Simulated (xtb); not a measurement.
xtb input (GFN-FF):

```bash
xtb mol.xyz --gfnff --opt tight --chrg 0 --uhf 0
```
mol.xyz:
```
4

C     -0.00000000    -0.00000000    -0.59839493
C      0.00000000     0.00000000     0.59839493
H      0.00000000     0.00000000     1.66106699
H     -0.00000000    -0.00000000    -1.66106699
```

End of the output:

```
         :::::::::::::::::::::::::::::::::::::::::::::::::::::
         ::                     SUMMARY                     ::
         :::::::::::::::::::::::::::::::::::::::::::::::::::::
         :: total energy              -0.878381006518 Eh    ::
         :: gradient norm              0.000169156703 Eh/a0 ::
         ::.................................................::
         :: bond energy               -0.919630512559 Eh    ::
         :: angle energy               0.000000000000 Eh    ::
         :: torsion energy             0.000000000000 Eh    ::
         :: repulsion energy           0.044512833630 Eh    ::
         :: electrostat energy        -0.002603993541 Eh    ::
         :: dispersion energy         -0.000661629742 Eh    ::
         :: HB energy                  0.000000000000 Eh    ::
         :: XB energy                  0.000000000000 Eh    ::
         :: bonded atm energy          0.000002295694 Eh    ::
         :: external energy            0.000000000000 Eh    ::
         :: add. restraining           0.000000000000 Eh    ::
         :: total charge               0.000000000000 e     ::
         :::::::::::::::::::::::::::::::::::::::::::::::::::::

           -------------------------------------------------
          |                Property Printout                |
           -------------------------------------------------

molecular dipole:
                 x           y           z       tot (Debye)
 q only:        0.000      -0.000      -0.000       0.000
           -------------------------------------------------
          |                Geometry Summary                 |
           -------------------------------------------------

      molecular mass/u    :       26.0373533
   center of mass at/Å    :        0.0000000       0.0000000       0.0000000
  moments of inertia/u·Å² :        0.1453231E-34   0.1441016E+02   0.1441016E+02
rotational constants/cm⁻¹ :        0.1160011E+37   0.1169843E+01   0.1169843E+01

 * 1 selected distances

     #   Z          #   Z                                           value/Å
     1   6 C        2   6 C                                       1.2091202 (max)

 * 1 distinct bonds (by element types)

   Z      Z             #   av. dist./Å        max./Å        min./Å
   6 C    6 C           1     1.2091202     1.2091202     1.2091202

optimized geometry written to: xtbopt.xyz

           -------------------------------------------------
          | TOTAL ENERGY               -0.878381006518 Eh   |
          | GRADIENT NORM               0.000169156703 Eh/α |
           -------------------------------------------------
########################################################################
[WARNING] Runtime exception occurred
-1- gfnff_setup: Could not read topology file.
########################################################################

------------------------------------------------------------------------
------------------------------------------------------------------------
 total:
 SCF:
 ANC optimizer:
Note: The following floating-point exceptions are signalling: IEEE_UNDERFLOW_FLAG IEEE_DENORMAL
normal termination of xtb
```
